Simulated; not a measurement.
A calculation on chalcopyrite AgAlS₂ returned lattice constant a 5.627 Å, lattice parameter c 10.448 Å, cohesive energy 4.17 eV/atom.

Task: Which level of theory produced these numbers?
(A) r²SCAN+rVV10
(B) r²SCAN
(C) PBE
(D) PBEsol

Result: D, PBEsol

The others give: r²SCAN 5.730 Å, 10.347 Å, 4.00 eV/atom; r²SCAN+rVV10 5.708 Å, 10.293 Å, 4.16 eV/atom; PBE 5.743 Å, 10.507 Å, 3.79 eV/atom.

Unless a cell is named, each level is at its own relaxed cell (PBE 21.66, PBEsol 20.68, r²SCAN 21.23, r²SCAN+rVV10 20.96 Å³/atom).

The program's density-functional and Hartree–Fock values are scalar-relativistic unless marked +SOC, with PAW data made under PBE.
